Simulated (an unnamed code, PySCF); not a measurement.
Complex: H2O (SMILES O) (first 3 atoms) with CH4O (SMILES CO); geometry from B3LYP-D3(BJ)/def2-TZVP, rigid monomers moved along the line of their centres of mass till O1···H9 is 2.68 Å.
(charge 0, multiplicity 1):
```xyz
9

O      0.14488    -0.00836    -0.15267
H     -0.32317    -0.70631    -0.62398
H     -0.14575     0.81884    -0.55223
C      0.64143    -0.28735     4.20625
O     -0.52482    -0.09921     3.42799
H      1.14343    -1.23679     3.98220
H      0.33768    -0.30301     5.25338
H      1.36689     0.52483     4.07329
H     -0.27154    -0.08473     2.49247
```

Counterpoise-corrected where a basis set is named; no monomer relaxation.

Cores are frozen in the correlated methods. CBS: X⁻³ extrapolation of the correlation energy, Hartree–Fock from the larger set.

Codes used: unnamed code; PySCF for the dispersion terms. Values without a source in brackets are computed.

PBE/def2-TZVPPD gives -2.86 kcal/mol for the interaction energy.

Question: How do the other levels lie against it? Give each less PBE: PBE-D3(BJ)/def2-TZVPPD, r2SCAN/def2-TZVPPD, B3LYP/def2-TZVPPD, wB97M-V/def2-TZVPPD, MP2/CBS(aug-cc-pVDZ, aug-cc-pVTZ), MP2/CBS(aug-cc-pVDZ, aug-cc-pVTZ) + ΔCCSD(T)/aug-cc-pVDZ.

Answer: PBE-D3(BJ)/def2-TZVPPD -0.28; r2SCAN/def2-TZVPPD 0.00; B3LYP/def2-TZVPPD 0.28; wB97M-V/def2-TZVPPD -0.09; MP2/CBS(aug-cc-pVDZ, aug-cc-pVTZ) -0.07; MP2/CBS(aug-cc-pVDZ, aug-cc-pVTZ) + ΔCCSD(T)/aug-cc-pVDZ -0.09 kcal/mol. 1 of 6 lie above PBE; the widest gaps, equal in size at this precision, are to PBE-D3(BJ)/def2-TZVPPD and B3LYP/def2-TZVPPD.
